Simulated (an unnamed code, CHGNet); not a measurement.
For InSe (R3m, No. 160), the machine-learned potential CHGNet 0.3.0 (trained on PBE and PBE+U data) gives:

lattice constant a: 4.125 Å
lattice parameter c: 25.862 Å

Question: What does r²SCAN-D4 (unnamed code, PAW) give for the same quantities?

Answer: 
- lattice constant a: 4.029 Å (decreases by 2.3 %)
- lattice parameter c: 25.467 Å (shrinks by 1.5 %)

Changes are worked out from the printed values.

Unless a cell is named, each level is at its own relaxed cell (CHGNet 0.3.0 31.76, r²SCAN-D4 29.83 Å³/atom).

The unnamed code's density-functional and Hartree–Fock values are scalar-relativistic unless marked +SOC, with PAW data made under PBE.
